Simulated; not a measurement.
Relaxation of NaCl (multiplicity 3; pre-relaxed with PBE0/def2-TZVP). Method: frozen-core CCSD(T)/def2-TZVP, unrestricted.

Input:
```yaml
crystal:
  periodic: [false, false, false]
  atoms:
    - { symbol: Na, position_ang: [-1.348297, -1.18164, -1.249045] }
    - { symbol: Cl, position_ang: [1.348297, 1.18164, 1.249045] }
basis:
  gaussian: { orbitals: def2-TZVP }
correlation:
  method: ccsd_t
scf:
  omitted_lower_state_checks: [cluster_reference, increment]
magnetization:
  spin_polarized: true
  initial_magnetization: 2
relax:
  f_tol: 0.004
  max_steps: 150
  escape_saddle: false
```

Output:

```
[...]
cycle  12  -9.49035226 eV  change    9.1e-7 eV  update   1.4e-6  0.38 s
cycle  13  -9.49035176 eV  change    5.0e-7 eV  update   4.0e-7  0.39 s
cycle  14  -9.49035150 eV  change    2.6e-7 eV  update   1.3e-7  0.32 s
cycle  15  -9.49035143 eV  change    7.5e-8 eV  update   4.8e-8  0.31 s
cycle  16  -9.49035145 eV  change   -2.0e-8 eV  update   2.2e-8  0.28 s
cycle  17  -9.49035143 eV  change    2.0e-8 eV  update   1.2e-8  0.29 s
cycle  18  -9.49035143 eV  change   -3.9e-9 eV  update   6.6e-9  0.30 s
cycle  19  -9.49035143 eV  change   -4.2e-9 eV  update   6.1e-9  0.30 s
cycle  20  -9.49035143 eV  change    2.9e-9 eV  update   4.5e-9  0.27 s
cycle  21  -9.49035143 eV  change   2.6e-10 eV  update   3.5e-9  0.28 s
perturbative tasks: 0 of 31360
perturbative tasks: 1568 of 31360
perturbative tasks: 3136 of 31360
perturbative tasks: 4704 of 31360
perturbative tasks: 6272 of 31360
perturbative tasks: 7840 of 31360
perturbative tasks: 9408 of 31360
perturbative tasks: 10976 of 31360
perturbative tasks: 12544 of 31360
perturbative tasks: 14112 of 31360
perturbative tasks: 15680 of 31360
perturbative tasks: 17248 of 31360
perturbative tasks: 18816 of 31360
perturbative tasks: 20384 of 31360
perturbative tasks: 21952 of 31360
perturbative tasks: 23520 of 31360
perturbative tasks: 25088 of 31360
perturbative tasks: 26656 of 31360
perturbative tasks: 28224 of 31360
perturbative tasks: 29792 of 31360
perturbative correction -0.21398646 eV, -0.0078638575 hartree
the calculation of the forces begins
densities: 0.49 GiB planned
the multipliers restart with 30 DIIS vectors
relax step   5: F+E_penalty+E_count = -16916.91309226 eV  Δ(F+E_penalty+E_count) = -7.704e-5 eV  max|allowed force component| = 1.444e-4 eV/Å  Δτ_max = 0.0607 Å  (31 SCF iters, accepted)
these checks for a lower state are left out or cut short: starts, cluster_reference, orbital_swaps, neighbouring_geometries, increment
integrals: 0.06 GiB planned
539 factors; integrals over basis functions are off by at most 3.9e-4 eV
mean field: 0.13 GiB planned
mean field -16907.20915315 eV, -621.3284762601 hartree, gradient 8.8e-7 eV, S^2 2.009844; 0 other end points of the search recorded, 0 dependent functions left out
6 core orbitals not correlated
reference -16907.20915315 eV, -621.3284762601 hartree; 9, 7 occupied and 54, 56 virtual orbitals, 539 factors
densities: 0.34 GiB planned
second order -8.69030277 eV of doubles, -0.00000000 eV of singles
coupled cluster: 0.26 GiB planned
cycle   1  -9.28908769 eV  change   -6.0e-1 eV  update   4.8e-2  0.49 s
cycle   2  -9.47335720 eV  change   -1.8e-1 eV  update   1.5e-2  0.51 s
cycle   3  -9.49190512 eV  change   -1.9e-2 eV  update   5.0e-3  0.46 s
cycle   4  -9.49030345 eV  change    1.6e-3 eV  update   1.4e-3  0.48 s
cycle   5  -9.49000490 eV  change    3.0e-4 eV  update   3.9e-4  0.48 s
cycle   6  -9.48996693 eV  change    3.8e-5 eV  update   1.7e-4  0.47 s
cycle   7  -9.48999316 eV  change   -2.6e-5 eV  update   8.0e-5  0.44 s
cycle   8  -9.48999460 eV  change   -1.4e-6 eV  update   3.3e-5  0.48 s
cycle   9  -9.48999002 eV  change    4.6e-6 eV  update   1.5e-5  0.44 s
cycle  10  -9.48999138 eV  change   -1.4e-6 eV  update   7.3e-6  0.43 s
cycle  11  -9.48999349 eV  change   -2.1e-6 eV  update   3.6e-6  0.48 s
cycle  12  -9.48999269 eV  change    7.9e-7 eV  update   1.4e-6  0.51 s
cycle  13  -9.48999226 eV  change    4.3e-7 eV  update   4.0e-7  0.49 s
cycle  14  -9.48999201 eV  change    2.5e-7 eV  update   1.4e-7  0.53 s
cycle  15  -9.48999189 eV  change    1.2e-7 eV  update   4.9e-8  0.50 s
cycle  16  -9.48999188 eV  change    1.4e-8 eV  update   2.0e-8  0.49 s
cycle  17  -9.48999189 eV  change   -9.9e-9 eV  update   9.8e-9  0.48 s
cycle  18  -9.48999189 eV  change   -5.7e-9 eV  update   6.6e-9  0.46 s
cycle  19  -9.48999189 eV  change    1.6e-9 eV  update   4.1e-9  0.45 s
cycle  20  -9.48999189 eV  change  -6.2e-10 eV  update   3.8e-9  0.43 s
cycle  21  -9.48999189 eV  change    1.8e-9 eV  update   2.9e-9  0.46 s
perturbative tasks: 0 of 31360
perturbative tasks: 1568 of 31360
perturbative tasks: 3136 of 31360
perturbative tasks: 4704 of 31360
perturbative tasks: 6272 of 31360
perturbative tasks: 7840 of 31360
perturbative tasks: 9408 of 31360
perturbative tasks: 10976 of 31360
perturbative tasks: 12544 of 31360
perturbative tasks: 14112 of 31360
perturbative tasks: 15680 of 31360
perturbative tasks: 17248 of 31360
perturbative tasks: 18816 of 31360
perturbative tasks: 20384 of 31360
perturbative tasks: 21952 of 31360
perturbative tasks: 23520 of 31360
perturbative tasks: 25088 of 31360
perturbative tasks: 26656 of 31360
perturbative tasks: 28224 of 31360
perturbative tasks: 29792 of 31360
perturbative correction -0.21395180 eV, -0.0078625835 hartree
the calculation of the forces begins
densities: 0.49 GiB planned
the multipliers restart with 30 DIIS vectors
relax step   6: F+E_penalty+E_count = -16916.91309683 eV  Δ(F+E_penalty+E_count) = -4.575e-6 eV  max|allowed force component| = 1.772e-5 eV/Å  Δτ_max = 0.0172 Å  (31 SCF iters, accepted)
these checks for a lower state are left out or cut short: cluster_reference, increment
integrals: 0.06 GiB planned
539 factors; integrals over basis functions are off by at most 3.9e-4 eV
mean field: 0.13 GiB planned
mean field evaluation 128: about -16907.2092 eV, gradient 1.6e-3 eV
mean field evaluation 160: about -16907.2059 eV, gradient 5.5e-2 eV
mean field evaluation 192: about -16907.2028 eV, gradient 1.2e-4 eV
mean field -16907.20915315 eV, -621.3284762601 hartree, gradient 8.8e-7 eV, S^2 2.009844; 9 other end points of the search recorded, 0 dependent functions left out
6 core orbitals not correlated
reference -16907.20915315 eV, -621.3284762601 hartree; 9, 7 occupied and 54, 56 virtual orbitals, 539 factors
densities: 0.34 GiB planned
second order -8.69030277 eV of doubles, -0.00000000 eV of singles
coupled cluster: 0.26 GiB planned
cycle   1  -9.28908769 eV  change   -6.0e-1 eV  update   4.8e-2  0.47 s
cycle   2  -9.47335720 eV  change   -1.8e-1 eV  update   1.5e-2  0.46 s
cycle   3  -9.49190512 eV  change   -1.9e-2 eV  update   5.0e-3  0.50 s
cycle   4  -9.49030345 eV  change    1.6e-3 eV  update   1.4e-3  0.47 s
cycle   5  -9.49000490 eV  change    3.0e-4 eV  update   3.9e-4  0.47 s
cycle   6  -9.48996693 eV  change    3.8e-5 eV  update   1.7e-4  0.51 s
cycle   7  -9.48999316 eV  change   -2.6e-5 eV  update   8.0e-5  0.49 s
cycle   8  -9.48999460 eV  change   -1.4e-6 eV  update   3.3e-5  0.48 s
cycle   9  -9.48999002 eV  change    4.6e-6 eV  update   1.5e-5  0.46 s
cycle  10  -9.48999138 eV  change   -1.4e-6 eV  update   7.3e-6  0.48 s
cycle  11  -9.48999349 eV  change   -2.1e-6 eV  update   3.6e-6  0.50 s
cycle  12  -9.48999269 eV  change    7.9e-7 eV  update   1.4e-6  0.48 s
cycle  13  -9.48999226 eV  change    4.3e-7 eV  update   4.0e-7  0.49 s
cycle  14  -9.48999201 eV  change    2.5e-7 eV  update   1.4e-7  0.50 s
cycle  15  -9.48999189 eV  change    1.2e-7 eV  update   4.9e-8  0.51 s
cycle  16  -9.48999188 eV  change    1.4e-8 eV  update   2.0e-8  0.46 s
cycle  17  -9.48999189 eV  change   -9.9e-9 eV  update   9.8e-9  0.47 s
cycle  18  -9.48999189 eV  change   -5.7e-9 eV  update   6.6e-9  0.48 s
cycle  19  -9.48999189 eV  change    1.6e-9 eV  update   4.1e-9  0.47 s
cycle  20  -9.48999189 eV  change  -6.3e-10 eV  update   3.8e-9  0.49 s
cycle  21  -9.48999189 eV  change    1.7e-9 eV  update   2.9e-9  0.52 s
perturbative tasks: 0 of 31360
perturbative tasks: 1568 of 31360
perturbative tasks: 3136 of 31360
perturbative tasks: 4704 of 31360
perturbative tasks: 6272 of 31360
perturbative tasks: 7840 of 31360
perturbative tasks: 9408 of 31360
perturbative tasks: 10976 of 31360
perturbative tasks: 12544 of 31360
perturbative tasks: 14112 of 31360
perturbative tasks: 15680 of 31360
perturbative tasks: 17248 of 31360
perturbative tasks: 18816 of 31360
perturbative tasks: 20384 of 31360
perturbative tasks: 21952 of 31360
perturbative tasks: 23520 of 31360
perturbative tasks: 25088 of 31360
perturbative tasks: 26656 of 31360
perturbative tasks: 28224 of 31360
perturbative tasks: 29792 of 31360
perturbative correction -0.21395180 eV, -0.0078625835 hartree
the calculation of the forces begins
densities: 0.49 GiB planned
the multipliers restart with 30 DIIS vectors
Total energy: -16916.91309683 eV, -621.6850896131 hartree
Atom 0 at    -1.573542    -1.379043    -1.457709 Å, force    -0.000018    -0.000016    -0.000016 eV/Å
Atom 1 at     1.573542     1.379043     1.457709 Å, force     0.000018     0.000016     0.000016 eV/Å
Dipole moment:     0.029081     0.025487     0.026940 e Å
Checks for a lower state left out: cluster_reference, increment
```

Vibrations at the relaxed geometry, end of the output:

```
Total energy: -16916.91309685 eV, -621.6850896135 hartree
Atom 0 at    -1.573542    -1.379043    -1.457709 Å, force    -0.000018    -0.000016    -0.000016 eV/Å
Atom 1 at     1.573542     1.379043     1.457709 Å, force     0.000018     0.000016     0.000016 eV/Å
Dipole moment:     0.029081     0.025487     0.026940 e Å
Vibrations: 10.64 cm⁻¹, zero-point energy 0.000660 eV
Checks for a lower state left out: cluster_reference, increment
```

Outcome: it ends as separated Na + Cl (closest contact Na1···Cl2 5.1 Å), SMILES [Cl].[Na]; shallow minimum of a very loose contact (lowest mode 11 cm⁻¹). Frozen core orbitals: 6, fewer than the noble-gas cores hold. Which piece holds the spin is not read from the run. Distances between the pieces and their soft modes are only loosely converged. At this level the state lies 384.5 kJ/mol above the end found at multiplicity 1. <S²> of the reference = 2.01. Bonds are judged by distance (1.2 times the sum of covalent radii, 1.32 for bridging hydrogen, 1.5 where pieces are held stiffly; atoms across a flat four-ring of two O, N, S or halogen bridges, and doubly bridged s-block atoms, are not joined). Atom labels in these lines count from 1, the log counts from 0.
